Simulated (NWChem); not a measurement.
# A convergence study on C2HF3 (trifluoroethylene)

The species is C2HF3 (6 atoms), meant as a singlet with charge 0. As SMILES, `FC=C(F)F`. Geometry: relaxed at PBE0-D4/def2-TZVP.

| atom | x (Å) | y (Å) | z (Å) |
| --- | --- | --- | --- |
| F | -0.8860 | -0.7756 | 1.3119 |
| C | -0.3533 | 0.1816 | 0.5536 |
| C | 0.3427 | -0.1213 | -0.5266 |
| F | 0.5778 | -1.3341 | -0.9553 |
| F | 0.8855 | 0.7870 | -1.3031 |
| H | -0.5246 | 1.1984 | 0.8734 |

Program: NWChem 7.3.0. Method: B3LYP/6-311+G**. Swept: integration grid. Watched: the dipole moment. Each run: energy and properties. Hardware: 1 thread of Intel Xeon Platinum 8488C (Sapphire Rapids), shared host.

Deviations are taken from the sweep's last point, which isn't the limit.

```json
{"integration grid": "lebedev 20 3", "value (D)": "0.7881", "from the best (D)": "-0.5838", "wall time": "15 s"}
{"integration grid": "lebedev 35 6", "value (D)": "1.3716", "from the best (D)": "-0.0003", "wall time": "14 s"}
{"integration grid": "lebedev 50 8", "value (D)": "1.3719", "from the best (D)": "0.0000", "wall time": "15 s"}
{"integration grid": "lebedev 75 11", "value (D)": "1.3720", "from the best (D)": "0.0000", "wall time": "17 s"}
{"integration grid": "lebedev 99 14", "value (D)": "1.3720", "from the best (D)": "0.0000", "wall time": "22 s"}
{"integration grid": "lebedev 150 18", "value (D)": "1.3720", "from the best (D)": "0.0000", "wall time": "45 s"}
```

Question: For a target of 0.01 D, where can one stop?

Answer: lebedev 35 6: it is 0.0003 D off and takes 14 s, against 45 s for lebedev 150 18.
